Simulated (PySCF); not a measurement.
C3H4F2S.
Numbering: `[F:1][CH2:2][C@@H:3]1[S:4][C@H:5]1[F:6]`

Cartesian coordinates in Å at the GFN2-xTB level; atoms count from 1:
```xyz
10
C3H4F2S angstrom
F     -1.1289   -1.7747   -0.0494
C     -1.2022   -0.4055   -0.0836
C      0.0489    0.1855    0.5176
S      0.4636    1.8794    0.0429
C      1.2742    0.3135   -0.3080
F      2.4640    0.0829    0.2778
H     -1.3159   -0.1118   -1.1321
H     -2.0890   -0.1151    0.4885
H      0.2024   -0.0410    1.5684
H      1.2918   -0.0085   -1.3446
```

NICS = −σ at a ghost point: NICS(0) at the centroid of the ring atoms, NICS(1) 1 Å to either side along the normal of their mean plane, zz for the tensor component along that normal. Level: GIAO PBE0/pcSseg-1 (PySCF, non-relativistic, gas phase) on the GFN2-xTB geometry, one conformer.

Ring bond lengths (Å), with Mayer bond orders in brackets: C3–S4 1.807 (0.95), S4–C5 1.798 (0.97), C5–C3 1.483 (0.93).

**Question.** What do the NICS probes read (ppm)?

**Answer.** 
```tsv
ring	type	NICS(0)	NICS(1), two faces	NICS(1)zz, two faces	rms pucker (Å)	centre to ring atoms, mean (Å)
C3–S4–C5	3-membered ring with S; formal bonds all single	-44.5	-7.0 / -10.3	-16.5 / -22.8	0.00	0.98
```

**Question.** What do they say, and how far can they be read as aromaticity?

**Answer.** 
- C3–S4–C5: mean NICS(1)zz -19.6 ppm, shielded. C3, C5 have four or more neighbours; no verdict on aromaticity is drawn. The two faces differ by 6.3 ppm, so no symmetry operation interchanges them. NICS(0) lies 36 ppm below the mean NICS(1).

**Question.** List the ring angles and the Hirshfeld charges of the ring atoms.

**Answer.** 
- C3–S4–C5: C3 65.4° (-0.046 e), S4 48.6° (-0.036 e), C5 66.0° (+0.057 e); sum 180.0° against 180° for a flat convex ring.

Run time: the PBE0/pcSseg-1 NMR shielding run behind this (10 atoms in its input) took 8.5 s (wall time) on one thread of Intel Xeon 6975P-C, with a peak memory of 0.6 GiB. The machine was shared with other jobs.
